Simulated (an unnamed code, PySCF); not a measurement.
Molecule: diphosphane, P2H4, charge 0, multiplicity 1. 
Geometry from a B3LYP-D3(BJ)/def2-TZVP (unnamed code) optimisation:
SMILES: PP
```xyz
6

P     -1.0203    -0.4713    -0.0535
P      1.0203     0.4711     0.0549
H     -1.5176     0.2567     1.0604
H     -1.5148     0.4895    -0.9757
H      1.5219    -0.4987     0.9637
H      1.5105    -0.2449    -1.0699
```


Wanted: enthalpy of formation at 298 K (from the atomisation energy, B3LYP-D3(BJ)/def2-TZVP harmonic zero-point and thermal terms from PySCF, and the atoms' enthalpies of formation in the G2/97 table; no spin-orbit terms, and no core term in the frozen-core levels), in kcal/mol. Cores are frozen in the correlated levels unless marked. UHF or UKS for open shells. Spin-orbit coupling is left out. No relativistic terms. The coupled-cluster limit lacks core correlation, which all-electron functionals hold. Basis-set limits of correlation are two-point, X^-3; Hartree-Fock from the larger set.

```
level                                        program  enthalpy of formation at 298 K (kcal/mol)
------------------------------------  --------------  -----------------------------------------
PBE-D4/def2-TZVPD                    unnamed + dftd4                                        2.8
B3LYP-D3(BJ)/def2-TZVPD              unnamed + dftd3                                       -1.6
BHLYP-D3(BJ)/def2-TZVPD              unnamed + dftd3                                        7.8
MP2/def2-SVP                                 unnamed                                       56.1
MP2/def2-TZVPPD                              unnamed                                       29.1
CCSD(T)/aug-cc-pV(T+d)Z                      unnamed                                       17.1
CCSD(T)/CBS(cc-pV(T+d)Z,cc-pV(Q+d)Z)         unnamed                                        5.6
```
